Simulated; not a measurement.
Born–Oppenheimer molecular dynamics of CH2BN (5 atoms, charge 0, multiplicity 1). It starts from a relaxed structure.

All numbers below come from RKS PBE0/def2-SVP.

```
ensemble                      : NVE (velocity Verlet)
time step                     : 1 fs
steps asked                   : 166
starting velocities drawn for : 300 K
seed                          : 148478
```

First frame:

```xyz
5
Properties=species:S:1:pos:R:3
B -0.745 1.228 -0.318
C -0.530 -0.368 -0.148
N 0.462 0.381 0.124
H -0.608 -1.461 -0.102
H 1.421 0.220 0.443
```

(1) What does the run give?

(2) What happens to the structure?

(3) How do temperature and energy run in time?

Answers

(1) The run went to its last step.

| Item | Value |
| --- | --- |
| steps done | 166 |
| time covered | 166 fs |
| mean temperature over the second half | 150 K |
| spread of the potential energy over the second half | 4.0 meV per atom |
| mean potential energy of the second half above the start | 12.2 meV per atom |

The conserved energy stayed within 1.2 meV per atom of its start (net change 0.8 meV per atom), so the integration is sound. Over the second half the temperature averaged 0.50 of the 300 K drawn at the start: a run that starts near a minimum puts about half its kinetic energy into the potential. A run of 0.17 ps of so small a system gives no equilibrium averages.

(2) The same pairs are bonded in the first frame and the last. Pairs count as bonded within 1.25 times the sum of covalent radii (0.12 Å more for H–H). The details hang on the random start.

(3) 
| time (fs) | T (K) | potential energy less start (eV) | conserved less start (meV/atom) |
| --- | --- | --- | --- |
| 0 | 300 | 0.000 | 0.00 |
| 13 | 175 | 0.051 | 0.49 |
| 26 | 140 | 0.066 | 0.76 |
| 39 | 151 | 0.062 | 0.77 |
| 52 | 164 | 0.054 | 0.30 |
| 65 | 115 | 0.074 | 0.56 |
| 78 | 126 | 0.070 | 0.58 |
| 91 | 65 | 0.096 | 0.94 |
| 104 | 86 | 0.085 | 0.47 |
| 117 | 169 | 0.052 | 0.24 |
| 130 | 141 | 0.065 | 0.64 |
| 143 | 107 | 0.079 | 0.93 |
| 156 | 180 | 0.050 | 0.70 |

Run time: 2.3 min on 1 thread of Arm Neoverse V2, with other jobs on the host, peak memory 0.091 GiB.
